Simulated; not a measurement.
Reaction: CH6OSi (SMILES CO[SiH3]) → H3SiO (SMILES [O][SiH3], doublet) + CH3 (SMILES [CH3], doublet) (the C-O bond breaks)
Each species at its own B3LYP-D3(BJ)/def2-TZVP minimum.

Wanted: bond dissociation energy (electronic), in kJ/mol. Radicals and triplets start from unrestricted determinants; spin-orbit coupling is neglected. CBS(X,Y): correlation extrapolated as X^-3, Hartree-Fock from the larger set. A bracket is a step between two methods taken in the basis named. Functionals run without relativity, which enters their misses. Double hybrids freeze cores in their MP2 part. '+ core + X2C': CCSD(T) terms for core correlation (cc-pwCVTZ, 1s frozen past Ne) and scalar relativity (cc-pVTZ-DK).

CCSD(T)/CBS(cc-pV(T+d)Z,cc-pV(Q+d)Z) + [CCSDT(Q) - CCSD(T)]/cc-pV(D+d)Z + core + X2C gives 419.4 kJ/mol.

Question: How far off this value is PBE/def2-TZVPD, in which direction, and which of these levels come nearer: B3LYP/def2-TZVPD, PBE0/def2-TZVPD, wB97M-V/def2-TZVPD, B2PLYP/def2-TZVPD, CCSD(T)/CBS(cc-pV(T+d)Z,cc-pV(Q+d)Z) + core + X2C?

Answer: PBE gives 399.2 kJ/mol, 20.2 kJ/mol below it. Differences of the others: B3LYP/def2-TZVPD -35.8; PBE0/def2-TZVPD -22.1; wB97M-V/def2-TZVPD -5.5; B2PLYP/def2-TZVPD -16.8; CCSD(T)/CBS(cc-pV(T+d)Z,cc-pV(Q+d)Z) + core + X2C 0.5 kJ/mol. Nearer than PBE: wB97M-V/def2-TZVPD, B2PLYP/def2-TZVPD, CCSD(T)/CBS(cc-pV(T+d)Z,cc-pV(Q+d)Z) + core + X2C.
